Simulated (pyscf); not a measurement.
Thermochemistry of product channels of `[O]=[Hf]=[O]` + `[S]=[S]` [triplet] on the triplet surface, in kcal/mol, from CCSD(T)/def2-TZVPP + ΔMP2(QZVPP) energies (ideal gas, 1 atm, RRHO with modes under 100 cm⁻¹ raised to 100, one conformer, R ln 2 for chiral ones without a mode under 150 cm⁻¹). Structures and frequencies: ωB97X-D3(BJ)/def2-SVP in PySCF. MP2 and CC: frozen core, UHF for open shells. ΔMP2 is the change of the MP2 total energy from the triple- to the quadruple-zeta basis.

```csv
products,ΔE,ΔH(298 K),ΔG(298 K),ΔG(900 K)
`[O]=[Hf]1[O][S]1` + `[S]` [triplet],+23.7,+24.0,+25.9,+28.8
`[O]=[Hf]=[S]` + `[O]=[S]` [triplet],+12.5,+12.6,+11.7,+9.9
```

These are energies of the channels, which say nothing of barriers. The CCSD(T) − MP2 part came from the unnamed code, without density fitting, on the same reference. The frozen core leaves the outer d or s,p core shells of the metals and heavy elements correlated in the MP2 and CC values, and def2-TZVPP describes them poorly, which can shift differences by a few kcal/mol. Left out: orbital degeneracy and the spin-orbit lowering of S. Elements past Kr carry the def2 core potentials, without spin-orbit coupling.
